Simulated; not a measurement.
System: TaNO (P2₁/c, No. 14). Method: r²SCAN (plane waves, PAW).

Numerical settings: plane-wave cutoff 560 eV, 8×8×8 k mesh, Fermi–Dirac smearing 0.01 eV, scalar-relativistic PAW data made under PBE.

Computed at the level's own relaxed cell.

Task: Predict the band gap and smallest direct gap on the k points sampled.

Result: 
* **band gap**: 2.35 eV
* **smallest direct gap on the k points sampled**: 2.58 eV

Spin–orbit coupling is not included.

The program is a code for electronic structure.
